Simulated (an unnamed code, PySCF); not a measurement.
Gas-phase reaction (SMILES): C=CCO + 2 C (CH4) → C=C (C2H4) [ethene] + CC (C2H6) + CO (CH4O) [methanol]; bond separation energy.

Structures are relaxed separately at B3LYP-D3(BJ)/def2-TZVP in the unnamed code, one conformer each, not searched for the lowest. Cores are frozen in the correlated levels unless marked. No spin-orbit coupling. No relativistic terms. CBS marks a two-point X^-3 extrapolation of the correlation energy; Hartree-Fock from the larger set. The bracket is a focal-point correction in the basis named. Thermal terms are rigid-rotor harmonic-oscillator values from B3LYP-D3(BJ) frequencies (PySCF) at 298.15 K and 1 atm. 1 Eh = 627.5095 kcal/mol.

```csv
species,"E, RI-MP2/CBS(cc-pVTZ,cc-pVQZ)+[CCSD(T)-MP2]/cc-pVTZ (unnamed code) (Eh)","E, wB97M-V/def2-TZVPD (unnamed code) (Eh)",H - E (Eh),G - E (Eh)
C=CCO,-192.90402,-193.10781,0.09088,0.05787
C (CH4),-40.46125,-40.49098,0.04840,0.02728
C=C (C2H4),-78.47961,-78.56640,0.05494,0.03009
CC (C2H6),-79.71807,-79.79204,0.07887,0.05302
CO (CH4O),-115.61425,-115.71687,0.05533,0.02827
```

Question: Work out ΔE and ΔH, ΔG, ΔS and the equilibrium constant at 298.15 K at the first level, then ΔH at the second.

Answer: 
1. ΔE = [(-78.47961) + (-79.71807) + (-115.61425)] - [(-192.90402) + 2×(-40.46125)] = 0.01459 Eh = 9.2 kcal/mol at RI-MP2/CBS(cc-pVTZ,cc-pVQZ)+[CCSD(T)-MP2]/cc-pVTZ.
2. The terms H - E add up to 0.00146 Eh, so ΔH = (0.01459 + (0.00146))×627.5095 = 10.1 kcal/mol.
3. The terms G - E add up to -0.00105 Eh, so ΔG = 8.5 kcal/mol, and ΔS = (0.00146 - (-0.00105))×627509.5/298.15 = 5.3 cal/(mol K).
4. log10 K = -ΔG/(RT ln 10) = -6.2, with RT ln 10 = 1.3642 kcal/mol.
5. At wB97M-V/def2-TZVPD the same steps give ΔE = 9.1 and ΔH = 10.0 kcal/mol, a shift of -0.1 from the first level.
6. Tabulated enthalpies of formation (C=CCO -29.8 kcal/mol, CRC Handbook; C (CH4) -17.8 kcal/mol, ATcT 1.112; C=C (C2H4) 12.6 kcal/mol, ATcT 1.112; CC (C2H6) -20.0 kcal/mol, ATcT 1.112; CO (CH4O) -48.0 kcal/mol, ATcT 1.112) give ΔH = 10.0, so the errors are +0.1 and +0.0 kcal/mol; the tables hold anharmonic motion, scalar relativity, and any other conformers, which both levels lack, and core correlation, which the frozen-core level lacks. G2/97 and CRC values are older and not checked against later work.
